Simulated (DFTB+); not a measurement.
# C3H7 (SMILES [CH2]CC) at DFTB2-D4

What is the vertical doublet–quartet gap of C3H7 at DFTB2-D4? 

The calculation is run with DFTB+ 25.1.

11 further runs of the same task are left out: 1 that didn't finish, 10 set aside as unsound or not needed.

### 1 Starting point

C3H7 has 10 atoms, charge 0, and is taken as a doublet. SMILES: `[CH2]CC`. Geometry: relaxed at GFN2-xTB. This is one conformer, not always the lowest.

Bond lengths: C1–C2 1.473 Å, C2–C3 1.524 Å, C1–H4 1.072 Å, C1–H5 1.072 Å, C2–H6 1.099 Å, C2–H7 1.103 Å, C3–H8 1.088 Å, C3–H9 1.088 Å, C3–H10 1.088 Å. Some angles: C1–C2–C3 113.1°, C1–C2–H6 109.7°, C1–C2–H7 109.8°, C3–C2–H6 109.7°, C3–C2–H7 109.0°, C2–C1–H4 120.9°, C2–C1–H5 120.2°, C2–C3–H8 110.7°, C2–C3–H9 110.4°, C2–C3–H10 110.4°.

### 2 Energy and forces at DFTB2-D4

dftb_in.hsd

```
Geometry {
  TypeNames {
    "C" "H"
  }
  TypesAndCoordinates [Angstrom] {
    1 -1.108500 0.423810 -0.732590
    1 0.258980 0.490060 -0.190220
    1 0.606100 -0.694610 0.704130
    2 -1.699580 -0.464100 -0.628870
    2 -1.509890 1.248610 -1.286400
    2 0.391930 1.427600 0.368090
    2 0.987160 0.541680 -1.016440
    2 1.624400 -0.609340 1.077140
    2 -0.069900 -0.737250 1.555060
    2 0.519290 -1.626460 0.150100
  }
}

Hamiltonian = DFTB {
  SCC = Yes
  SlaterKosterFiles = Type2FileNames {
    Prefix = "slakos/"
    Separator = ""
    Suffix = ".spl"
    LowerCaseTypeName = Yes
  }
  MaxAngularMomentum {
    C = "p"
    H = "s"
  }
  SCCTolerance = 1e-08
  MaxSCCIterations = 300
  Filling = Fermi {
    Temperature [K] = 300
  }
  SpinPolarisation = Colinear {
    UnpairedElectrons = 1
  }
  SpinConstants {
    ShellResolvedSpin = No
    C = -0.023
    H = -0.072
  }
  Dispersion = DftD4 {
    s6 = 1.0
    s8 = 1.2916225
    s9 = 0.0
    a1 = 0.5965326
    a2 = 4.8778602
  }
}

Analysis {
  PrintForces = Yes
}

Options {
  WriteResultsTag = Yes
}

ParserOptions {
  ParserVersion = 14
}
```

Launch:

```console
$ dftb+ > run.log
```

Log:

```text
|  DFTB+ development version (commit: a23bfb2)

Reading input file 'dftb_in.hsd'
Parser version: 14

--------------------------------------------------------------------------------
Reading SK-files:
./slakos/cc.spl
./slakos/ch.spl
./slakos/hh.spl
Done.

Processed input in HSD format written to 'dftb_pin.hsd'

Starting initialization...
--------------------------------------------------------------------------------
OpenMP threads:              1
Chosen random seed:          1533429873
Current stacksize:           unlimited
Mode:                        Static calculation
Self consistent charges:     Yes
SCC-tolerance:                 0.100000E-07
Max. scc iterations:                    300
Shell resolved Hubbard:      No
Spin polarisation:           Yes
Nr. of up electrons:            10.000000
Nr. of down electrons:           9.000000
Periodic boundaries:         No
Electronic solver:           Relatively robust
Mixer:                       Broyden mixer
Mixing parameter:                  0.200000
Nr. of chrg. vec. in memory:            300
Max. SCC-cycles:                        300
Electronic temperature:              0.950045E-03 H      0.258520E-01 eV
Initial charges:             Set automatically (system chrg:   0.000E+00)
Included shells:             C:  s, p
                             H:  s
Using DFT-D4 dispersion corrections
Spin coupling constants:     C   1(s)-1(s):  -0.230000E-01
                             C   1(s)-2(p):  -0.230000E-01
                             C   2(p)-1(s):  -0.230000E-01
                             C   2(p)-2(p):  -0.230000E-01
                             H   1(s)-1(s):  -0.720000E-01
Extra options:
                             Mulliken analysis
                             Force calculation
Force type                   original

--------------------------------------------------------------------------------

***  Geometry step: 0

 iSCC Total electronic   Diff electronic      SCC error
    1   -0.78063992E+01    0.00000000E+00    0.90589662E+00
    2   -0.78105641E+01   -0.78063992E+01    0.12564125E+00
    3   -0.78110983E+01   -0.41649078E-02    0.95230383E-01
    4   -0.78116212E+01   -0.53425128E-03    0.19162063E-01
    5   -0.78116449E+01   -0.52286007E-03    0.25045354E-02
    6   -0.78116455E+01   -0.23749932E-04    0.15151599E-02
    7   -0.78116459E+01   -0.59598116E-06    0.33398860E-03
    8   -0.78116459E+01   -0.40481209E-06    0.94238527E-04
    9   -0.78116459E+01   -0.10146000E-07    0.94592275E-04
   10   -0.78116459E+01   -0.26685054E-09    0.10846529E-04
   11   -0.78116459E+01   -0.72725115E-09    0.24166188E-05
   12   -0.78116459E+01   -0.19987567E-10    0.15607417E-05
   13   -0.78116459E+01   -0.33040237E-12    0.31987026E-06
   14   -0.78116459E+01   -0.44231285E-12    0.33210227E-07
   15   -0.78116459E+01   -0.53290705E-14    0.13185907E-07
   16   -0.78116459E+01   -0.88817842E-15    0.40531517E-08

Total Energy:                       -7.7171016710 H         -209.9930 eV
Extrapolated to 0K:                 -7.7171016710 H         -209.9930 eV
Total Mermin free energy:           -7.7171016710 H         -209.9930 eV
Force related energy:               -7.7171016710 H         -209.9930 eV

--------------------------------------------------------------------------------
--------------------------------------------------------------------------------
SCC                                    +       0.01 ( 85.1%)       0.01 ( 87.5%)
--------------------------------------------------------------------------------
Missing                                +       0.00 ( 14.9%)       0.00 ( 12.5%)
Total                                  =       0.01 (100.0%)       0.02 (100.0%)
--------------------------------------------------------------------------------
```

detailed.out:

```text
Fermi distribution function

Calculation with static geometry

********************************************************************************
 iSCC Total electronic   Diff electronic      SCC error
   16   -0.78116459E+01   -0.88817842E-15    0.40531517E-08
********************************************************************************

 Total charge:     0.00000000

 Atomic gross charges (e)
 Atom           Charge
    1      -0.24437378
    2      -0.03857100
    3      -0.18541118
    4       0.09012517
    5       0.08516194
    6       0.05559482
    7       0.05857448
    8       0.05534474
    9       0.06216238
   10       0.06139242

Nr. of electrons (up):     10.00000000
Atom populations (up)
 Atom       Population
    1       2.65003799
    2       1.98953021
    3       2.09525701
    4       0.42834926
    5       0.43088004
    6       0.49418109
    7       0.50180981
    8       0.47192684
    9       0.46885485
   10       0.46917290

l-shell populations (up)
 Atom Sh.   l       Population
    1   1   0       0.67132620
    1   2   1       1.97871179
    2   1   0       0.59514096
    2   2   1       1.39438925
    3   1   0       0.62744369
    3   2   1       1.46781332
    4   1   0       0.42834926
    5   1   0       0.43088004
    6   1   0       0.49418109
    7   1   0       0.50180981
    8   1   0       0.47192684
    9   1   0       0.46885485
   10   1   0       0.46917290

Orbital populations (up)
 Atom Sh.   l   m       Population  Label
    1   1   0   0       0.67132620  s
    1   2   1  -1       0.57098178  p_y
    1   2   1   0       0.84770941  p_z
    1   2   1   1       0.56002060  p_x
    2   1   0   0       0.59514096  s
    2   2   1  -1       0.47222156  p_y
    2   2   1   0       0.46641635  p_z
    2   2   1   1       0.45575134  p_x
    3   1   0   0       0.62744369  s
    3   2   1  -1       0.48761094  p_y
    3   2   1   0       0.48978325  p_z
    3   2   1   1       0.49041914  p_x
    4   1   0   0       0.42834926  s
    5   1   0   0       0.43088004  s
    6   1   0   0       0.49418109  s
    7   1   0   0       0.50180981  s
    8   1   0   0       0.47192684  s
    9   1   0   0       0.46885485  s
   10   1   0   0       0.46917290  s

Nr. of electrons (down):      9.00000000
Atom populations (down)
 Atom       Population
    1       1.59433579
    2       2.04904079
    3       2.09015417
    4       0.48152557
    5       0.48395802
    6       0.45022409
    7       0.43961571
    8       0.47272841
    9       0.46898278
   10       0.46943467

l-shell populations (down)
 Atom Sh.   l       Population
    1   1   0       0.62442207
    1   2   1       0.96991373
    2   1   0       0.61047848
    2   2   1       1.43856232
    3   1   0       0.62646111
    3   2   1       1.46369305
    4   1   0       0.48152557
    5   1   0       0.48395802
    6   1   0       0.45022409
    7   1   0       0.43961571
    8   1   0       0.47272841
    9   1   0       0.46898278
   10   1   0       0.46943467

Orbital populations (down)
 Atom Sh.   l   m       Population  Label
    1   1   0   0       0.62442207  s
    1   2   1  -1       0.40057077  p_y
    1   2   1   0       0.17494100  p_z
    1   2   1   1       0.39440196  p_x
    2   1   0   0       0.61047848  s
    2   2   1  -1       0.47846204  p_y
    2   2   1   0       0.47566740  p_z
    2   2   1   1       0.48443288  p_x
    3   1   0   0       0.62646111  s
    3   2   1  -1       0.48546355  p_y
    3   2   1   0       0.48856803  p_z
    3   2   1   1       0.48966148  p_x
    4   1   0   0       0.48152557  s
    5   1   0   0       0.48395802  s
    6   1   0   0       0.45022409  s
    7   1   0   0       0.43961571  s
    8   1   0   0       0.47272841  s
    9   1   0   0       0.46898278  s
   10   1   0   0       0.46943467  s

Spin  up
Fermi level:                         0.0620824157 H            1.6893 eV
Band energy:                        -3.8660111333 H         -105.1995 eV
TS:                                  0.0000000000 H            0.0000 eV
Band free energy (E-TS):            -3.8660111333 H         -105.1995 eV
Extrapolated E(0K):                 -3.8660111333 H         -105.1995 eV
Input / Output electrons (up):     10.0000000000     10.0000000000

Spin  down
Fermi level:                        -0.2078557267 H           -5.6560 eV
Band energy:                        -3.6212672087 H          -98.5397 eV
TS:                                  0.0000000000 H            0.0000 eV
Band free energy (E-TS):            -3.6212672087 H          -98.5397 eV
Extrapolated E(0K):                 -3.6212672087 H          -98.5397 eV
Input / Output electrons (down):      9.0000000000      9.0000000000

Energy H0:                          -7.8023574867 H         -212.3129 eV
Energy SCC:                          0.0039814544 H            0.1083 eV
Energy SPIN:                        -0.0132699164 H           -0.3611 eV
Total Electronic energy:            -7.8116459487 H         -212.5657 eV
Repulsive energy:                    0.0966538228 H            2.6301 eV
Dispersion energy:                  -0.0021095452 H           -0.0574 eV
Total energy:                       -7.7171016710 H         -209.9930 eV
Extrapolated to 0:                  -7.7171016710 H         -209.9930 eV
Total Mermin free energy:           -7.7171016710 H         -209.9930 eV
Force related energy:               -7.7171016710 H         -209.9930 eV

Non-constrained calculation

SCC converged

Total Forces
    1      0.011139651593     -0.000935886808      0.005999825686
    2     -0.004204694655     -0.014505965894      0.007696387588
    3     -0.004670981470      0.013154157514     -0.010007573701
    4     -0.008153399890     -0.011639589080      0.001174160027
    5     -0.005249782423      0.011432281742     -0.007655387152
    6      0.002464377378      0.007609975850      0.004072189944
    7      0.006648145144      0.001454334540     -0.006196669463
    8      0.005448259921      0.000219470723      0.002153905895
    9     -0.003171871686     -0.001110751788      0.005046847838
   10     -0.000249703911     -0.005678026799     -0.002283686661

Maximal derivative component:        0.145060E-01 au

Dipole moment:    0.12058413    0.00475409    0.03023858 au
Dipole moment:    0.30649430    0.01208369    0.07685882 Debye
```

Run time: 0.04 s. Hardware: 1 thread of AMD EPYC 9B45 (Zen 5), shared host.

[end of part 1 of 2]
